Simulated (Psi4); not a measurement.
# doublet CH4AlN+: a first try and a second

Aim: a single-point energy of doublet CH4AlN+ at UBP86/def2-TZVP (sweep point 6).

The results are computed with Psi4 1.11.

16 further runs of the same task are left out: 11 that didn't finish, 5 set aside as unsound or not needed.

### 1 The structure to begin with

CH4AlN+: 7 atoms, total charge +1, spin state doublet. As SMILES of the parent species, `C#[N+][AlH3-]`. Geometry: a GFN2-xTB relaxation, a rough one for these elements and not checked as a minimum. That shape belongs to the parent species and isn't relaxed for this state.

Bond lengths: C1–N2 1.139 Å, N2–Al3 2.000 Å, C1–H4 1.060 Å, Al3–H5 1.564 Å, Al3–H6 1.565 Å, Al3–H7 1.566 Å. Angles: C1–N2–Al3 178.2°, N2–C1–H4 179.8°, N2–Al3–H5 97.0°, N2–Al3–H6 96.3°, N2–Al3–H7 96.1°, H5–Al3–H6 118.7°, H5–Al3–H7 118.8°, H6–Al3–H7 118.7°.

### 2 The input as first written

The input, job.dat:

```
memory 1.6 GB

molecule molecule1 {
  1 2
  C     -0.725960    -1.719500     0.228770
  N     -0.304390    -0.672260     0.076330
  Al     0.484780     1.150880    -0.155310
  H     -1.120610    -2.692910     0.372220
  H     -0.078600     1.420840    -1.589300
  H     -0.233890     1.806040     1.070950
  H      1.978670     0.706910    -0.003660
  symmetry c1
}

set basis def2-TZVP
set reference uks
set puream true
set scf_type pk
set dft_radial_points 99
set dft_spherical_points 590
set maxiter 100
set d_convergence 1e-06
set mom_start 5

energy_value, wavefunction = energy('bp86', return_wfn=True)
```

Run with:

```sh
$ psi4 -n 1 job.dat job.out
```

job.out:

```text
Psi4 1.11 release

   => Loading Basis Set <=

    Name: DEF2-TZVP
    Role: ORBITAL
    Keyword: BASIS

         ---------------------------------------------------------
                                   SCF
                              UKS Reference
                        1 Threads,   1525 MiB Core
         ---------------------------------------------------------

  ==> Geometry <==

    Molecular point group: c1
    Full point group: C1

    Geometry (in Angstrom), charge = 1, multiplicity = 2:

       Center              X                  Y                   Z               Mass
    ------------   -----------------  -----------------  -----------------  -----------------
         C           -0.737466150205    -1.759057315736     0.238019526970    12.000000000000
         N           -0.315896150205    -0.711817315736     0.085579526970    14.003074004430
         AL           0.473273849795     1.111322684264    -0.146060473030    26.981538530000
         H           -1.132116150205    -2.732467315736     0.381469526970     1.007825032230
         H           -0.090106150205     1.381282684264    -1.580050473030     1.007825032230
         H           -0.245396150205     1.766482684264     1.080199526970     1.007825032230
         H            1.967163849795     0.667352684264     0.005589526970     1.007825032230

[... 78 lines left out ...]
    Weights Tolerance      =       1.00E-15
[... 50 lines left out ...]
   @UKS iter   1:  -337.13824588037477   -9.64783e-02   5.87411e-03 ADIIS/DIIS
[... 2 lines left out ...]
   @UKS iter   4:  -337.30020259079879   -6.30932e-02   1.67012e-03 ADIIS/DIIS
[... 2 lines left out ...]
   @UKS iter   7:  -334.59693704284894    2.73906e+00   8.30077e-03 ADIIS/DIIS/MOM
[... 3 lines left out ...]
   @UKS iter  91:  -325.34911365460425   -6.08037e-02   3.41687e-03 ADIIS/DIIS/MOM
[... 2 lines left out ...]
   @UKS iter  94:  -325.87233181962756   -6.37407e-01   2.06083e-03 ADIIS/DIIS/MOM
[... 2 lines left out ...]
   @UKS iter  97:  -325.30406868391299   -2.02791e-02   5.09087e-03 ADIIS/DIIS/MOM
[... 2 lines left out ...]
   @UKS iter 100:  -325.27657688519537    8.49538e-04   5.40746e-03 ADIIS/DIIS/MOM
[... 1 line left out ...]
PsiException: Could not converge SCF iterations in 100 iterations.

  Failed to converge.

psi4.driver.p4util.exceptions.SCFConvergenceError: Could not converge SCF iterations in 100 iterations.

Printing out the relevant lines from the Psithon --> Python processed input file:
    core.set_global_option("DFT_RADIAL_POINTS", 99)
    core.set_global_option("DFT_SPHERICAL_POINTS", 590)
    core.set_global_option("MAXITER", 100)
    core.set_global_option("D_CONVERGENCE", 1e-06)
    core.set_global_option("MOM_START", 5)
--> energy_value, wavefunction = energy('bp86', return_wfn=True)

!-------------------------------------------------------!
!                                                       !
!  Could not converge SCF iterations in 100 iterations. !
!                                                       !
!-------------------------------------------------------!

    Psi4 run time: 0:03:34.52
```

Run time: 3.6 min. Hardware: 1 thread of Intel Xeon Platinum 8488C (Sapphire Rapids), shared host; peak memory 0.79 GiB.

### 3 What went wrong

No converged result was reached.

The log says `Could not converge SCF iterations in 100 iterations.`. In place of `set mom_start 5` the sound input has `set soscf true`, `set soscf_start_convergence 0.001`. These settings are changed for another try; the log doesn't prove which change is needed.

### 4 Try two

Edit job.dat of step 2 so:

```diff
@@ -22,3 +22,4 @@
 set d_convergence 1e-06
-set mom_start 5
+set soscf true
+set soscf_start_convergence 0.001
```

Run with:

```sh
$ psi4 -n 1 job.dat job.out
```

job.out:

```text
[...]
  Running in c1 symmetry.
[...]
  Nuclear repulsion =   83.929207868011247
[...]
  Multiplicity = 2
[...]
  Nalpha       = 15
  Nbeta        = 14
[...]
    Number of basis functions: 123
[...]
   @UKS iter   1:  -337.13824588037477   -9.64783e-02   5.87411e-03 DIIS/ADIIS
[...]
   @UKS iter  43:  -337.34808285983979   -2.72843e-08   7.79006e-07 SOKS, nmicro=conv
[...]
   @S^2 Observed:                7.583021601E-01
[...]
    Orbital Energies [Eh]
    ---------------------
    Alpha Occupied:
       1A    -55.633611     2A    -14.276065     3A    -10.209618
       4A     -4.159301     5A     -2.764416     6A     -2.763108
       7A     -2.756141     8A     -1.108385     9A     -0.785081
      10A     -0.699586    11A     -0.597181    12A     -0.594380
      13A     -0.585999    14A     -0.547870    15A     -0.461683
    Alpha Virtual:
      16A     -0.280804    17A     -0.276755    18A     -0.218398
      19A     -0.162994    20A     -0.146733    21A     -0.146531
      22A     -0.115527    23A     -0.095936    24A     -0.065208
      25A     -0.051380    26A     -0.033034    27A     -0.018424
[...]
  @UKS Final Energy:  -337.34808285983979
   => Energetics <=
    Nuclear Repulsion Energy =             83.9292078680112468
    One-Electron Energy =                -624.3216448472074944
    Two-Electron Energy =                 235.1878542361068867
    DFT Exchange-Correlation Energy =     -32.1435001167504737
    Empirical Dispersion Energy =           0.0000000000000000
    VV10 Nonlocal Energy =                  0.0000000000000000
    Total Energy =                       -337.3480828598397920
[...]
 Multipole Moments:
 ------------------------------------------------------------------------------------
     Multipole            Electronic (a.u.)      Nuclear  (a.u.)        Total (a.u.)
 ------------------------------------------------------------------------------------
 L = 1.  Multiply by 2.5417464519 to convert [e a0] to [Debye]
 Dipole X            :         -1.1170990            0.0303027           -1.0867963
 Dipole Y            :         -0.4285395           -0.0136428           -0.4421823
 Dipole Z            :         -1.8487593            0.0294718           -1.8192875
 Magnitude           :                                                    2.1648229
[...]
```

It took 8.6 min on 1 thread of Intel Xeon Platinum 8488C (Sapphire Rapids), shared host; peak memory 0.79 GiB.

### 5 Summary of results

At UBP86/def2-TZVP (sweep point 6):

| quantity | value |
| --- | --- |
| total energy | -337.34808 Eh |
| HOMO energy (highest over α and β) | -12.56 eV |
| LUMO energy (lowest over α and β) | -12.38 eV |
| ⟨S²⟩ | 0.758 |
